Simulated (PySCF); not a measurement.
**CH₇F₄N, a solvent cluster: interaction energy**

What interaction energy should one expect for `C=N` with 4 × `F`?

Programs: PySCF 2.14.0. All values are calculated, for the isolated system unless a continuum is named. Atoms count from 0, parts from 1.

### Step 1. Starting point

13 atoms, charge 0, multiplicity 1; geometry: GFN2-xTB, MD frame. Parts: 1 = atoms 0–4, `C=N`, charge 0; 2 = atoms 5–6, `F`, charge 0; 3 = atoms 7–8, `F`, charge 0; 4 = atoms 9–10, `F`, charge 0; 5 = atoms 11–12, `F`, charge 0.

### Step 2. Counterpoise and decomposition: B3LYP-D3(BJ)/def2-SVPD, 375 fs

Job settings and geometry (Å):

```
{"job": {"kind": "inter", "xc": "B3LYP", "basis": "def2-SVPD", "disp": "d3bj"}, "charge": 0, "multiplicity": 1, "parts": [{"atoms": "0-4", "charge": 0, "multiplicity": 1}, {"atoms": "5-6", "charge": 0, "multiplicity": 1}, {"atoms": "7-8", "charge": 0, "multiplicity": 1}, {"atoms": "9-10", "charge": 0, "multiplicity": 1}, {"atoms": "11-12", "charge": 0, "multiplicity": 1}]}
C     -0.666972     1.821091    -1.763859
N     -0.622960     1.461478    -0.534780
H     -0.951550     1.090797    -2.576451
H     -0.691146     2.823384    -2.100571
H     -0.354539     2.127801     0.141448
F     -0.642454    -0.487205     0.839011
H     -0.599083     0.074256     0.002246
F      1.027658    -2.103108     1.525877
H      0.284799    -1.566447     1.644819
F      1.962538    -0.550569    -2.024978
H      2.659015    -1.135413    -1.741962
F      2.933647    -2.395799     0.176461
H      2.389287    -2.653293     0.851058
```

With the program's defaults for keys left out, this is: B3LYP-D3(BJ)/def2-SVPD interaction energy, counterpoise and uncorrected, gas phase.

Launch:

```bash
> OMP_NUM_THREADS=1 python cluster_run.py task.json out
```

This one command runs all jobs of the session in turn.

The log of the run:

```text
part 1, own basis, geometry of the cluster
coarse grid: 4008 points
cycle   1  E = -94.5206307319  dE =  6.368e-02  |g| = 3.216e-01  |ddm| = 2.988e+00
cycle   2  E = -94.4524218443  dE =  6.821e-02  |g| = 6.299e-01  |ddm| = 1.890e+00
cycle   3  E = -94.5458888556  dE = -9.347e-02  |g| = 6.183e-02  |ddm| = 1.200e+00
cycle   4  E = -94.5468017379  dE = -9.129e-04  |g| = 2.060e-02  |ddm| = 9.135e-02
cycle   5  E = -94.5469073812  dE = -1.056e-04  |g| = 2.660e-03  |ddm| = 2.063e-02
cycle   6  E = -94.5469089852  dE = -1.604e-06  |g| = 4.112e-04  |ddm| = 3.179e-03
final grid: 38320 points
cycle   7  E = -94.5605164481  dE = -9.137e-06  |g| = 2.986e-03  |ddm| = 2.465e-02
cycle   8  E = -94.5605153287  dE =  1.119e-06  |g| = 3.763e-03  |ddm| = 1.397e-02
cycle   9  E = -94.5605185541  dE = -3.225e-06  |g| = 8.799e-04  |ddm| = 7.860e-03
cycle  10  E = -94.5605187372  dE = -1.831e-07  |g| = 1.066e-04  |ddm| = 1.008e-03
cycle  11  E = -94.5605187398  dE = -2.579e-09  |g| = 1.134e-05  |ddm| = 1.286e-04
cycle  12  E = -94.5605187398  dE = -2.825e-11  |g| = 1.383e-06  |ddm| = 1.537e-05
converged SCF energy = -94.5605187398

part 2, own basis, geometry of the cluster
coarse grid: 1712 points
cycle   1  E = -100.3202566495  dE = -8.536e-02  |g| = 4.602e-01  |ddm| = 9.133e-01
cycle   2  E = -100.2530314375  dE =  6.723e-02  |g| = 8.082e-01  |ddm| = 7.026e-01
cycle   3  E = -100.3604027773  dE = -1.074e-01  |g| = 2.572e-02  |ddm| = 4.162e-01
cycle   4  E = -100.3605137133  dE = -1.109e-04  |g| = 4.560e-03  |ddm| = 1.881e-02
cycle   5  E = -100.3605166227  dE = -2.909e-06  |g| = 4.439e-04  |ddm| = 2.010e-03
final grid: 16976 points
cycle   6  E = -100.3705767122  dE = -9.463e-06  |g| = 1.864e-03  |ddm| = 5.717e-03
cycle   7  E = -100.3705759401  dE =  7.720e-07  |g| = 2.856e-03  |ddm| = 2.395e-03
cycle   8  E = -100.3705772383  dE = -1.298e-06  |g| = 8.787e-05  |ddm| = 1.483e-03
cycle   9  E = -100.3705772397  dE = -1.382e-09  |g| = 7.978e-06  |ddm| = 6.034e-05
cycle  10  E = -100.3705772397  dE = -1.347e-11  |g| = 1.156e-06  |ddm| = 5.674e-06
converged SCF energy = -100.3705772397

part 3, own basis, geometry of the cluster
coarse grid: 1712 points
cycle   1  E = -100.3317244711  dE = -3.937e-02  |g| = 4.523e-01  |ddm| = 9.815e-01
cycle   2  E = -100.2835027834  dE =  4.822e-02  |g| = 7.281e-01  |ddm| = 6.528e-01
cycle   3  E = -100.3679267225  dE = -8.442e-02  |g| = 2.425e-02  |ddm| = 3.806e-01
cycle   4  E = -100.3680228409  dE = -9.612e-05  |g| = 3.127e-03  |ddm| = 1.730e-02
cycle   5  E = -100.3680241550  dE = -1.314e-06  |g| = 3.435e-04  |ddm| = 1.442e-03
final grid: 16976 points
cycle   6  E = -100.3768075066  dE = -1.279e-05  |g| = 1.601e-03  |ddm| = 8.442e-03
cycle   7  E = -100.3768071341  dE =  3.725e-07  |g| = 2.308e-03  |ddm| = 1.874e-03
cycle   8  E = -100.3768079704  dE = -8.363e-07  |g| = 6.327e-05  |ddm| = 1.216e-03
cycle   9  E = -100.3768079712  dE = -7.694e-10  |g| = 7.227e-06  |ddm| = 4.904e-05
converged SCF energy = -100.3768079712

part 4, own basis, geometry of the cluster
coarse grid: 1712 points
cycle   1  E = -100.3296484439  dE = -5.680e-02  |g| = 4.539e-01  |ddm| = 9.561e-01
cycle   2  E = -100.2761435418  dE =  5.350e-02  |g| = 7.512e-01  |ddm| = 6.673e-01
cycle   3  E = -100.3669473842  dE = -9.080e-02  |g| = 2.489e-02  |ddm| = 3.909e-01
cycle   4  E = -100.3670493632  dE = -1.020e-04  |g| = 3.543e-03  |ddm| = 1.783e-02
cycle   5  E = -100.3670510752  dE = -1.712e-06  |g| = 3.695e-04  |ddm| = 1.603e-03
final grid: 16976 points
cycle   6  E = -100.3760227799  dE = -1.301e-05  |g| = 8.834e-04  |ddm| = 8.034e-03
cycle   7  E = -100.3760227573  dE =  2.255e-08  |g| = 1.077e-03  |ddm| = 9.080e-04
cycle   8  E = -100.3760229395  dE = -1.822e-07  |g| = 1.457e-04  |ddm| = 6.300e-04
cycle   9  E = -100.3760229428  dE = -3.305e-09  |g| = 4.457e-06  |ddm| = 7.146e-05
cycle  10  E = -100.3760229428  dE = -6.310e-12  |g| = 8.037e-07  |ddm| = 5.019e-06
converged SCF energy = -100.3760229428

part 5, own basis, geometry of the cluster
coarse grid: 1712 points
cycle   1  E = -100.3318366458  dE = -2.602e-02  |g| = 4.515e-01  |ddm| = 1.001e+00
cycle   2  E = -100.2868602823  dE =  4.498e-02  |g| = 7.135e-01  |ddm| = 6.437e-01
cycle   3  E = -100.3673666739  dE = -8.051e-02  |g| = 2.371e-02  |ddm| = 3.742e-01
cycle   4  E = -100.3674580951  dE = -9.142e-05  |g| = 2.870e-03  |ddm| = 1.690e-02
cycle   5  E = -100.3674591906  dE = -1.095e-06  |g| = 3.277e-04  |ddm| = 1.343e-03
final grid: 16976 points
cycle   6  E = -100.3763435522  dE = -1.180e-05  |g| = 1.704e-03  |ddm| = 8.267e-03
cycle   7  E = -100.3763431371  dE =  4.151e-07  |g| = 2.439e-03  |ddm| = 2.011e-03
cycle   8  E = -100.3763440654  dE = -9.283e-07  |g| = 6.077e-05  |ddm| = 1.286e-03
cycle   9  E = -100.3763440661  dE = -7.393e-10  |g| = 9.985e-06  |ddm| = 5.234e-05
converged SCF energy = -100.3763440661

part 1, own basis, relaxed alone
coarse grid: 4008 points
cycle   1  E = -94.5281005419  dE =  9.560e-02  |g| = 3.187e-01  |ddm| = 2.968e+00
cycle   2  E = -94.4742949426  dE =  5.381e-02  |g| = 5.814e-01  |ddm| = 1.831e+00
cycle   3  E = -94.5527272757  dE = -7.843e-02  |g| = 6.387e-02  |ddm| = 1.162e+00
cycle   4  E = -94.5536979476  dE = -9.707e-04  |g| = 1.916e-02  |ddm| = 8.469e-02
cycle   5  E = -94.5537880107  dE = -9.006e-05  |g| = 2.438e-03  |ddm| = 1.894e-02
cycle   6  E = -94.5537893684  dE = -1.358e-06  |g| = 3.339e-04  |ddm| = 3.044e-03
final grid: 38320 points
cycle   7  E = -94.5672389850  dE = -9.335e-06  |g| = 3.379e-03  |ddm| = 2.957e-02
cycle   8  E = -94.5672369167  dE =  2.068e-06  |g| = 4.582e-03  |ddm| = 1.595e-02
cycle   9  E = -94.5672416381  dE = -4.721e-06  |g| = 1.005e-03  |ddm| = 9.238e-03
cycle  10  E = -94.5672418748  dE = -2.367e-07  |g| = 9.415e-05  |ddm| = 1.077e-03
cycle  11  E = -94.5672418769  dE = -2.060e-09  |g| = 1.220e-05  |ddm| = 1.104e-04
cycle  12  E = -94.5672418769  dE = -3.864e-11  |g| = 2.092e-06  |ddm| = 2.496e-05
converged SCF energy = -94.5672418769

part 2, own basis, relaxed alone
coarse grid: 1712 points
cycle   1  E = -100.3319057284  dE = -4.471e-02  |g| = 4.529e-01  |ddm| = 9.739e-01
cycle   2  E = -100.2821499553  dE =  4.976e-02  |g| = 7.351e-01  |ddm| = 6.573e-01
cycle   3  E = -100.3684533236  dE = -8.630e-02  |g| = 2.442e-02  |ddm| = 3.837e-01
cycle   4  E = -100.3685509742  dE = -9.765e-05  |g| = 3.246e-03  |ddm| = 1.745e-02
cycle   5  E = -100.3685523971  dE = -1.423e-06  |g| = 3.510e-04  |ddm| = 1.490e-03
final grid: 16976 points
cycle   6  E = -100.3767441157  dE = -1.198e-05  |g| = 1.849e-03  |ddm| = 8.051e-03
cycle   7  E = -100.3767435722  dE =  5.435e-07  |g| = 2.684e-03  |ddm| = 2.159e-03
cycle   8  E = -100.3767447032  dE = -1.131e-06  |g| = 7.634e-05  |ddm| = 1.408e-03
cycle   9  E = -100.3767447041  dE = -9.145e-10  |g| = 7.141e-06  |ddm| = 4.365e-05
converged SCF energy = -100.3767447041

part 3, own basis, relaxed alone: E = -100.3767447041 (as before)

part 4, own basis, relaxed alone: E = -100.3767447041 (as before)

part 5, own basis, relaxed alone: E = -100.3767447041 (as before)

cluster
final grid: 106224 points
cycle   1  E = -496.1050365047  dE = -6.991e-02  |g| = 9.519e-02  |ddm| = 2.284e+00
cycle   2  E = -496.1021279951  dE =  2.909e-03  |g| = 1.539e-01  |ddm| = 2.450e-01
cycle   3  E = -496.1072462975  dE = -5.118e-03  |g| = 2.976e-02  |ddm| = 1.366e-01
cycle   4  E = -496.1074270128  dE = -1.807e-04  |g| = 7.753e-03  |ddm| = 3.225e-02
cycle   5  E = -496.1074377772  dE = -1.076e-05  |g| = 3.053e-03  |ddm| = 9.219e-03
cycle   6  E = -496.1074392898  dE = -1.513e-06  |g| = 9.439e-04  |ddm| = 2.767e-03
cycle   7  E = -496.1074394602  dE = -1.705e-07  |g| = 1.661e-04  |ddm| = 9.593e-04
cycle   8  E = -496.1074394667  dE = -6.477e-09  |g| = 1.973e-05  |ddm| = 1.888e-04
cycle   9  E = -496.1074394667  dE = -4.673e-11  |g| = 1.486e-05  |ddm| = 2.813e-05
converged SCF energy = -496.1074394667

part 1 in the basis of the cluster
final grid: 106224 points
cycle   1  E = -94.5622771579  dE = -1.757e-03  |g| = 3.623e-03  |ddm| = 1.850e+00
cycle   2  E = -94.5622817378  dE = -4.580e-06  |g| = 3.142e-03  |ddm| = 8.280e-02
cycle   3  E = -94.5622829550  dE = -1.217e-06  |g| = 2.139e-03  |ddm| = 4.695e-03
cycle   4  E = -94.5622839550  dE = -1.000e-06  |g| = 4.406e-04  |ddm| = 3.200e-03
cycle   5  E = -94.5622840062  dE = -5.122e-08  |g| = 5.077e-05  |ddm| = 6.086e-04
cycle   6  E = -94.5622840068  dE = -6.627e-10  |g| = 5.664e-06  |ddm| = 8.602e-05
converged SCF energy = -94.5622840068

part 2 in the basis of the cluster
final grid: 106224 points
cycle   1  E = -100.3717682791  dE = -1.195e-03  |g| = 2.151e-03  |ddm| = 5.610e-01
cycle   2  E = -100.3717692839  dE = -1.005e-06  |g| = 1.849e-03  |ddm| = 2.098e-02
cycle   3  E = -100.3717697218  dE = -4.379e-07  |g| = 8.128e-04  |ddm| = 1.660e-03
cycle   4  E = -100.3717698274  dE = -1.056e-07  |g| = 1.924e-05  |ddm| = 6.312e-04
cycle   5  E = -100.3717698274  dE = -5.475e-11  |g| = 1.928e-06  |ddm| = 1.892e-05
converged SCF energy = -100.3717698274

part 3 in the basis of the cluster
final grid: 106224 points
cycle   1  E = -100.3780807126  dE = -1.275e-03  |g| = 2.054e-03  |ddm| = 4.612e-01
cycle   2  E = -100.3780820971  dE = -1.385e-06  |g| = 7.740e-04  |ddm| = 1.720e-02
cycle   3  E = -100.3780820830  dE =  1.417e-08  |g| = 8.435e-04  |ddm| = 1.094e-03
cycle   4  E = -100.3780821933  dE = -1.104e-07  |g| = 2.612e-05  |ddm| = 4.612e-04
cycle   5  E = -100.3780821935  dE = -1.063e-10  |g| = 1.611e-06  |ddm| = 2.335e-05
converged SCF energy = -100.3780821935

part 4 in the basis of the cluster
final grid: 106224 points
cycle   1  E = -100.3765189574  dE = -4.980e-04  |g| = 1.209e-03  |ddm| = 3.406e-01
cycle   2  E = -100.3765194969  dE = -5.394e-07  |g| = 7.637e-04  |ddm| = 1.206e-02
cycle   3  E = -100.3765195466  dE = -4.973e-08  |g| = 5.232e-04  |ddm| = 7.602e-04
cycle   4  E = -100.3765195898  dE = -4.316e-08  |g| = 8.249e-06  |ddm| = 3.493e-04
cycle   5  E = -100.3765195898  dE = -1.086e-11  |g| = 9.795e-07  |ddm| = 9.438e-06
converged SCF energy = -100.3765195898

part 5 in the basis of the cluster
final grid: 106224 points
cycle   1  E = -100.3770739496  dE = -7.300e-04  |g| = 1.521e-03  |ddm| = 2.205e-01
cycle   2  E = -100.3770747316  dE = -7.819e-07  |g| = 9.106e-04  |ddm| = 9.384e-03
cycle   3  E = -100.3770748000  dE = -6.841e-08  |g| = 6.314e-04  |ddm| = 9.788e-04
cycle   4  E = -100.3770748617  dE = -6.176e-08  |g| = 1.927e-05  |ddm| = 3.752e-04
cycle   5  E = -100.3770748618  dE = -5.791e-11  |g| = 9.756e-07  |ddm| = 2.126e-05
converged SCF energy = -100.3770748618

Interaction energy (kcal/mol)
  counterpoise      -28.940
  uncorrected       -32.370
  dispersion part    -2.767
  deformation         8.761
  binding           -20.179

Decomposition of the uncorrected value (kcal/mol)
  electrostatic     -56.246
  Pauli              72.021
  orbital           -45.377
  dispersion         -2.767

Charge of each part in the cluster: 0.104 -0.052 -0.019 -0.004 -0.029
```

Run time: 57 s. Hardware: 1 thread of Arm Neoverse N1, shared host; peak memory 0.59 GiB.

Contacts at this geometry (a selection, picked against the atoms' radii; other short pairs can be missing):

```tsv
atoms	distance (Å)	kind (by distance and angle)	angle (°)
H6···N1	1.49	hydrogen bond	145
H12···F7	1.62	hydrogen bond	136
H8···F5	1.64	hydrogen bond	141
H10···F11	2.31	hydrogen bond	132
```

The decomposition goes in steps from the parts' own densities: electrostatics between them unchanged, then the rise on making their orbitals orthogonal (called Pauli here; it holds the exchange-correlation between the parts too, so it can be small or negative at long range), then orbital relaxation, then the dispersion term. Charges of the parts share the cluster's density out in proportion to the parts' own densities.

The SCF energies in the log hold no dispersion term; the tabulated energies do.

The parts:

```tsv
part	SMILES	deformation (kcal/mol)	HOMO alone (eV)	charge in the cluster (e)
1	C=N	4.23	-7.38	0.104
2	F	3.87	-11.58	-0.052
3	F	-0.04	-11.58	-0.019
4	F	0.45	-11.58	-0.004
5	F	0.25	-11.58	-0.029
```

A deformation below zero shows that the part was relaxed at another level.

[end of part 1 of 4]
